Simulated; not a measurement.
**Rb: response to strain**

Aim: deform Rb (equal xy, yz and zx engineering shear strains of +1 %) and compute stress, forces and field gradients with LAPW, PAW and all-electron datasets made for the crystal.

Computed with an electronic-structure code (DFT PBE, scalar-relativistic, unless a step's input says otherwise).

1 further run of the same task is left out (set aside as unsound or not needed).

## 1. The structure to begin with

The structure is cubic, space group Fm-3m (No. 225). The conventional cell has a = 7.152 Å, b = 7.152 Å, c = 7.152 Å, α = 90.00°, β = 90.00°, γ = 90.00°.

Coordinates:

```cif
data_structure
_symmetry_space_group_name_H-M 'P 1'
_symmetry_Int_Tables_number 1
_cell_length_a 5.0569
_cell_length_b 5.0569
_cell_length_c 5.0569
_cell_angle_alpha 60.000
_cell_angle_beta 60.000
_cell_angle_gamma 60.000
_cell_volume 91.44
loop_
_atom_site_label
_atom_site_type_symbol
_atom_site_fract_x
_atom_site_fract_y
_atom_site_fract_z
_atom_site_occupancy
Rb1 Rb 0.00000 0.00000 0.00000 1
```

## 2. After the deformation

Space group Fm-3m before, R-3m after.

## 3. All-electron LAPW

input.yaml

```yaml
crystal:
  lattice:
    - [0.0357577587, 3.593654746, 3.593654746]
    - [3.593654746, 0.0357577587, 3.593654746]
    - [3.593654746, 3.593654746, 0.0357577587]
  atoms:
    - { symbol: Rb, position: [0.0, 0.0, 0.0] }
kpoints:
  mp_grid: { grid: [11, 11, 11] }
scf:
  occupations: { method: fermi_dirac, width: 0.03 }
hamiltonian:
  xc: pbe
  pseudopotentials: { kind: all_electron, lapw: { basis_error: 0.0005 } }
output:
  forces: true
  stress: true
  eigenvalues: true
```

Log (excerpt; [...] marks lines left out):

```text
LAPW: plane waves up to 3.680 Å⁻¹, error target 5.0e-4 eV per atom; small_component_spin mean_spin; Rb in spheres of 2.516 Å, 9 of its electrons in bands, Dirac shells []
[...]
Pseudopotentials: kind: all_electron
Pseudopotential: Rb, LAPW, valence charge 9, Koelling and Harmon's equation, gaussian nucleus
Functional definition: PBE
[...]
Crystal: 1 atoms, lattice volume = 91.434 Å³
Basis set: ecut = 51.587170586463984 eV, 65 PW (Γ), exchange–correlation at level 2
Bands: 9, of which v1, the nominal top of the filled ones, is band 5 counted from 1 (4 counted from 0)
Symmetry: 12 space group operations
Space group: R-3m (ITA 166), of the structure as read, at distance tolerance 4.5e-5 Å
k-points: 146 of 1331
[...]
SCF iter   1: F=—  HF=-81122.612756 eV  |F-HF|=—  |Δ(HF+E_count)|=         —  Δρ=9.84e-4  dr2=2.15e-3  ethr=2.40e-5  ⟨swp⟩=4.6  Hψ=11056  notcnv=0
[...]
SCF iter   7: F=-81122.614214 eV  HF=-81122.614214 eV  |F-HF|=4.90e-8  |Δ(HF+E_count)|=   1.09e-6  Δρ=4.20e-6  dr2=3.13e-8  ethr=9.01e-9  ⟨swp⟩=2.7  Hψ=4586  notcnv=0
[...]
SCF converged after 7 iterations
Free energy (F): -81122.614214 eV
[...]
E sigma→0 (E₀):  -81122.612734 eV
Entropy (-TS):   -0.002960 eV (-2.960 meV/atom)
Fermi energy:    2.539513 eV
[...]
--- Forces (eV/Å), atoms counted from 1 ---
  atom   1  Rb     0.00000000     0.00000000     0.00000000
[...]
--- Stress (GPa, compression-positive) ---
       -0.003920      -0.014502      -0.014502
       -0.014502      -0.003920      -0.014502
       -0.014502      -0.014502      -0.003920
  P = ⅓ Tr σ = -0.0039 GPa (-0.039 kbar)
--- Band table (eV; the first three rows and the last of 146) ---
  k-point 0: bands = ["-26.3838", "-10.4285", "-10.4273", "-10.4273", "0.5498", "6.0332", "6.1392", "6.1392", "7.4336"]
[...]
```

It took 5.1 s on 1 thread, shared host.

In short: pressure 0.00 GPa; no gap.

## 4. Frozen-core PAW

Edit input.yaml of step 3 so:

```diff
@@ -13,3 +13,3 @@
   xc: pbe
-  pseudopotentials: { kind: all_electron, lapw: { basis_error: 0.0005 } }
+  pseudopotentials: { kind: paw }
 output:
@@ -18 +18,2 @@
   eigenvalues: true
+  efg: { contact_densities: true }
```

Log (excerpt; [...] marks lines left out):

```text
Rb: output.efg is read without spin–orbit coupling, which moves field gradients at and beside such atoms by some per cent and up to a factor of two; PAW files take it under magnetization.noncollinear and magnetization.spin_orbit
[...]
Pseudopotentials: kind: paw
Pseudopotential: Rb, paw, valence charge 9, recommended cutoff 420 eV (normal)
[... 1 set-up line as earlier in the session ...]
[...]
Crystal: 1 atoms, lattice volume = 91.434 Å³
Basis set: ecut = 420 eV, 1813 PW (Γ), exchange–correlation on 72×72×72 points (8 copies of the dense FFT grid, shifted against one another)
Bands: 9, of which v1, the nominal top of the filled ones, is band 5 counted from 1 (4 counted from 0)
[... 2 set-up lines as earlier in the session ...]
k-points: 146 of 1331
[...]
SCF converged after 6 iterations
Free energy (F): -3267.350652 eV
[...]
E sigma→0 (E₀):  -3267.349172 eV
Entropy (-TS):   -0.002960 eV (-2.960 meV/atom)
Fermi energy:    1.946498 eV
[...]
--- Forces (eV/Å), atoms counted from 1 ---
  atom   1  Rb     0.00000000    -0.00000000     0.00000000
[...]
--- Stress (GPa, compression-positive) ---
       -0.004235      -0.014503      -0.014503
       -0.014503      -0.004235      -0.014503
       -0.014503      -0.014503      -0.004235
  P = ⅓ Tr σ = -0.0042 GPa (-0.042 kbar)
--- PAW observables at the nuclei: V_zz in 10²¹ V/m², potentials from the cell's mean, atoms counted from 1 ---
  atom   1  Rb V_zz =    -0.076119   η = 0.0000   by run symmetry: allowed
            electrostatic potential = -5298.558365 V   contact ρ = 361982.058195 e/Å³
--- Band table (eV; the first three rows and the last of 146) ---
  k-point 0: bands = ["-26.9766", "-11.0213", "-11.0201", "-11.0201", "-0.0432", "5.4401", "5.5461", "5.5461", "6.8406"]
[...]
```

Wall time 5.5 s (1 thread, shared host).

This run gives: pressure 0.00 GPa; no gap; Vzz Rb -0.08 (η = 0.00) (10²¹ V/m²).

## 5. All-electron PAW on datasets made for the crystal

Edit input.yaml of step 4 so:

```diff
@@ -13,3 +13,3 @@
   xc: pbe
-  pseudopotentials: { kind: paw }
+  pseudopotentials: { kind: all_electron, datasets: crystal }
 output:
```

Log (excerpt; [...] marks lines left out):

```text
[...]
Rb: output.efg is read without spin–orbit coupling, which moves field gradients at and beside such atoms by some per cent and up to a factor of two; PAW files take it under magnetization.noncollinear and magnetization.spin_orbit
[...]
[... 1 set-up line as earlier in the session ...]
Pseudopotential: Rb, paw, valence charge 9, recommended cutoff 180 eV (normal), Koelling and Harmon's equation, gaussian nucleus
[... 1 set-up line as earlier in the session ...]
[...]
Crystal: 1 atoms, lattice volume = 91.434 Å³
Basis set: ecut = 180 eV, 531 PW (Γ), exchange–correlation on 48×48×48 points (8 copies of the dense FFT grid, shifted against one another)
Bands: 9, of which v1, the nominal top of the filled ones, is band 5 counted from 1 (4 counted from 0)
[... 2 set-up lines as earlier in the session ...]
k-points: 146 of 1331
[...]
In the spheres:  the bands' charges fall short by 1.5e-6 e at most (sound up to 1e-3)
Fermi energy:    2.539231 eV
[...]
  The terms above E_closure are by the made datasets' own strengths, without shells solved beside the bands.
--- Forces (eV/Å), atoms counted from 1 ---
  atom   1  Rb    -0.00000000     0.00000000     0.00000000
[...]
--- Stress (GPa, compression-positive) ---
       -0.004701      -0.014501      -0.014501
       -0.014501      -0.004701      -0.014501
       -0.014501      -0.014501      -0.004701
  P = ⅓ Tr σ = -0.0047 GPa (-0.047 kbar)
--- PAW observables at the nuclei: V_zz in 10²¹ V/m², potentials from the cell's mean, atoms counted from 1 ---
  atom   1  Rb V_zz =    -0.074878   η = 0.0000   by run symmetry: allowed
            electrostatic potential = -5298.547842 V   contact ρ = 362054.435401 e/Å³
--- Band table (eV; the first three rows and the last of 146) ---
  k-point 0: bands = ["-26.3835", "-10.4282", "-10.4270", "-10.4270", "0.5495", "6.0329", "6.1389"]
[...]
```

Wall time 9.9 s (1 thread, shared host).

Result: pressure 0.00 GPa; no gap; Vzz Rb -0.07 (η = 0.00) (10²¹ V/m²).

## 6. Stress and forces compared

Stress (GPa, compression positive):

```tsv
method	xx	yy	zz	yz	xz	xy
LAPW	0.00	0.00	0.00	-0.01	-0.01	-0.01
PAW	0.00	0.00	0.00	-0.01	-0.01	-0.01
crystal datasets	0.00	0.00	0.00	-0.01	-0.01	-0.01
```

| method | pressure (GPa) | Vzz Rb (10²¹ V/m²) | SCF cycles, all passes | time |
| --- | --- | --- | --- | --- |
| LAPW | 0.00 | – | 7 | 5.1 s |
| PAW | 0.00 | -0.08 | 6 | 5.5 s |
| crystal datasets | 0.00 | -0.07 | 8 | 9.9 s |

## 7. Outcome

| quantity | value |
| --- | --- |
| pressure | LAPW 0.00, PAW 0.00, crystal datasets 0.00 GPa |
| largest shear or deviatoric stress (LAPW) | 0.01 GPa |

The largest part of the stress beyond the pressure is 0.01 GPa in size. No run of the undeformed cell stands beside it, so the pressure holds what the given cell had before the change. PAW: stress within 0.01 GPa of LAPW. Crystal datasets: stress within 0.01 GPa of LAPW.
